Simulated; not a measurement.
# AlH3S (SMILES [AlH2][SH]): CASSCF(4,5)/6-31++G(d,p) (density fitting with def2-universal-jkfit, Cartesian functions, nuclear model gaussian)

What is the vertical singlet–triplet gap of AlH3S at CASSCF(4,5)/6-31++G** (density fitting with def2-universal-jkfit, Cartesian functions, nuclear model gaussian)? 

The results are computed with an electronic-structure code.

## Step 1: The molecule

AlH3S has 5 atoms, charge 0, and is taken as a singlet. SMILES: `[AlH2][SH]`. Geometry: relaxed at PBE0-D4/def2-TZVP.

Bond lengths: Al1–S2 2.181 Å, Al1–H3 1.579 Å, Al1–H4 1.581 Å, S2–H5 1.344 Å. Angles: Al1–S2–H5 93.7°, S2–Al1–H3 116.5°, S2–Al1–H4 118.9°, H3–Al1–H4 124.6°.

## Step 2: Energy and forces at CASSCF(4,5)/6-31++G(d,p) (density fitting with def2-universal-jkfit, Cartesian functions, nuclear model gaussian)

The input, molecule.yaml:

```yaml
crystal:
  periodic: [false, false, false]
  atoms:
    - {symbol: Al, position_ang: [-0.616100, -0.064200, -0.181700]}
    - {symbol: S, position_ang: [1.129100, -0.343100, 1.096600]}
    - {symbol: H, position_ang: [-1.981700, -0.650100, 0.351100]}
    - {symbol: H, position_ang: [-0.441100, 0.696000, -1.556400]}
    - {symbol: H, position_ang: [1.959700, 0.287800, 0.249000]}
basis:
  gaussian:
    orbitals: "6-31++G**"
    fitting:
      mean_field: def2-universal-jkfit
    nuclear_model: gaussian
correlation:
  active_space:
    window: {electrons: 4, orbitals: 5}
output:
  forces: true
  orbitals: {seedname: orbitals}
```

Run with:

```
dft run molecule.yaml --threads 1 --pin off --max-ram 2610MiB --events-out events.jsonl --progress --plain --runs-dir runs
```

What it wrote:

```text
Warning: RAYON_NUM_THREADS=1 ignored (pool sized by the plan → 1); use --threads N
Functional definition: HF
  name "HF"
  exchange = exact_x
  correlation = 0
310 factors; integrals over basis functions are off by at most 3.7e-1 eV
mean field evaluation 1: about -17446.9103 eV, gradient 1.4e1 eV
mean field evaluation 2: about -17447.7529 eV, gradient 4.8e0 eV
mean field evaluation 4: about -17447.8525 eV, gradient 1.9e-1 eV
mean field -17447.85282980 eV, -641.1967649158 hartree, gradient 1.6e-6 eV, S^2 0.000000; 0 other end points of the search recorded, 0 dependent functions left out
reference -17447.85282980 eV, -641.1967649158 hartree; 16, 16 occupied and 48, 48 virtual orbitals, 310 factors
state -17448.82367214 eV, -641.2324427136 hartree
the orbitals are reached from a further start. From the first start the search ends at -17448.79654403 eV, -641.2314457739 hartree
the calculation of the forces begins
Total energy: -17448.82367214 eV, -641.2324427136 hartree
Atom 0 at    -0.616100    -0.064200    -0.181700 Å, force    -0.195299    -0.030274    -0.026299 eV/Å
Atom 1 at     1.129100    -0.343100     1.096600 Å, force     0.373696     0.245956    -0.308985 eV/Å
Atom 2 at    -1.981700    -0.650100     0.351100 Å, force     0.031568     0.038590    -0.059891 eV/Å
Atom 3 at    -0.441100     0.696000    -1.556400 Å, force    -0.017657    -0.031063     0.051849 eV/Å
Atom 4 at     1.959700     0.287800     0.249000 Å, force    -0.192309    -0.223209     0.343326 eV/Å
Dipole moment:    -0.039766     0.122875    -0.251199 e Å
```

It took 1.4 s on 1 thread of Arm Neoverse V2, shared host.

## Step 3: The triplet, same level

Changes to molecule.yaml since step 2:

```diff
@@ -17,2 +17,5 @@
     window: {electrons: 4, orbitals: 5}
+magnetization:
+  spin_polarized: false
+  initial_magnetization: 2
 output:
```

Run with:

```
dft run molecule.yaml --threads 1 --pin off --max-ram 2610MiB --events-out events.jsonl --progress --plain --runs-dir runs
```

What it wrote, cut to the lines that bear on the results:

```text
Warning: RAYON_NUM_THREADS=1 ignored (pool sized by the plan → 1); use --threads N
Functional definition: HF
  name "HF"
[...]
310 factors; integrals over basis functions are off by at most 3.7e-1 eV
[...]
mean field -17443.01984774 eV, -641.0191561010 hartree, gradient 1.8e-6 eV, S^2 2.000000; 10 other end points of the search recorded, 0 dependent functions left out
reference -17443.01984774 eV, -641.0191561010 hartree; 17, 15 occupied and 47, 49 virtual orbitals, 310 factors
state -17443.59980403 eV, -641.0404691015 hartree
[...]
Total energy: -17443.59980403 eV, -641.0404691015 hartree
Atom 0 at    -0.616100    -0.064200    -0.181700 Å, force    -3.654920     0.448704    -2.416339 eV/Å
Atom 1 at     1.129100    -0.343100     1.096600 Å, force     2.468436    -0.453449     1.919684 eV/Å
Atom 2 at    -1.981700    -0.650100     0.351100 Å, force     0.308819    -0.116900     0.354082 eV/Å
Atom 3 at    -0.441100     0.696000    -1.556400 Å, force     0.536529     0.009601     0.210196 eV/Å
Atom 4 at     1.959700     0.287800     0.249000 Å, force     0.341137     0.112045    -0.067622 eV/Å
Dipole moment:     1.189081    -0.042122     0.588419 e Å
```

Wall time 2.9 s (1 thread of Arm Neoverse V2, shared host).

## Step 4: What came out

At CASSCF(4,5)/6-31++G** (density fitting with def2-universal-jkfit, Cartesian functions, nuclear model gaussian):

```
                                        quantity          value
                           singlet: total energy  -641.23244 Eh
     singlet: dipole moment (correlated density)         1.36 D
               singlet: largest force on an atom     0.544 eV/Å
                           triplet: total energy  -641.04047 Eh
     triplet: dipole moment (correlated density)         6.38 D
               triplet: largest force on an atom     4.404 eV/Å
vertical energy of the triplet above the singlet       5.224 eV
```

At this shape the triplet lies 5.22 eV (120 kcal/mol) above the singlet. The largest force (singlet) is 0.54 eV/Å: the shape isn't a stationary point for this species at this level. Mulliken charges (singlet) run from -0.25 on S2 to +0.64 on Al1; in a basis this large or diffuse they mean little.
